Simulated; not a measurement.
## HCl ··· C₃H₆

The pair of HCl (SMILES Cl, atoms 1–2) and C₃H₆ (SMILES C1CC1, atoms 3–11), both closed shells, in one local arrangement (a lower one may exist), relaxed at PBE0-D4/def2-TZVP:

```
atom    x (Å)    y (Å)    z (Å)
 Cl1   0.8778   1.2335  -2.9378
  H2   0.5351   0.7514  -1.7911
  C3  -0.3361   0.6091   0.3342
  C4   0.2490  -0.7286  -0.0524
  C5  -0.3822  -0.5396   1.2887
  H6   0.3470   1.4211   0.5515
  H7  -1.2634   0.9162  -0.1337
  H8   1.3273  -0.8211  -0.0957
  H9  -0.2820  -1.3267  -0.7827
 H10  -1.3406  -1.0106   1.4656
 H11   0.2681  -0.5046   2.1533
```

Basis: def2-TZVPPD, with def2-QZVPPD for the basis limit; cores frozen in the correlated methods. B3LYP uses VWN-RPA correlation. Extrapolation: Hartree–Fock as exp(−7.88 √X), correlation as X^−2.97. Interaction energies count from these two fragments, frozen as in the pair, with the counterpoise correction; negative means bound.

Q: What is the interaction energy by CCSD(T) at an estimated basis limit (MP2 extrapolated from triple and quadruple zeta, plus CCSD(T) − MP2 in triple zeta)? (An estimate is asked for; the value comes from the calculation.)

A: By the calculation: -3.27 kcal/mol. Hartree–Fock alone gives 0.09 kcal/mol at the basis limit, so without correlation the pair would not bind at this distance. It counts from the two fragments frozen as in the pair.

The same quantity by other methods in triple zeta, and each one's difference from that estimate:
| method | E_int (kcal/mol) | difference |
| --- | --- | --- |
| PBE-D4 | -3.79 | -0.52 |
| revPBE-D4 | -3.30 | -0.03 |
| BLYP-D4 | -2.99 | 0.28 |
| r2SCAN-D4 | -3.84 | -0.57 |
| B97M-V | -3.23 | 0.04 |
| PBE0-D4 | -3.61 | -0.35 |
| B3LYP-D4 | -3.11 | 0.16 |
| HSE06-D4 | -3.59 | -0.33 |
| wB97X-V | -3.11 | 0.16 |
| wB97M-V | -3.15 | 0.12 |
| B2PLYP | -2.24 | 1.03 |
| HF | 0.07 | 3.34 |
| MP2 | -3.47 | -0.20 |
| CCSD | -2.33 | 0.94 |
| CCSD(T) | -2.85 | 0.42 |
Differences are method less estimate.

Basis-set superposition shift (counterpoise-corrected less uncorrected): CCSD(T) 0.71; MP2 0.69; HF 0.07; PBE0-D4 0.11; wB97M-V 0.09 kcal/mol.

The T1 diagnostic stays at or below 0.008.

For scale, one of the runs: CCSD(T)/def2-TZVPPD, 281 basis functions, launched by `dft run in.yaml --threads 4 --pin off --events-out ev --progress --plain --max-ram 9574MiB`. Hardware: 4 CPU threads of an Arm Neoverse V1, shared host. Wall time 2.8 min; peak host memory 8.1 GiB.
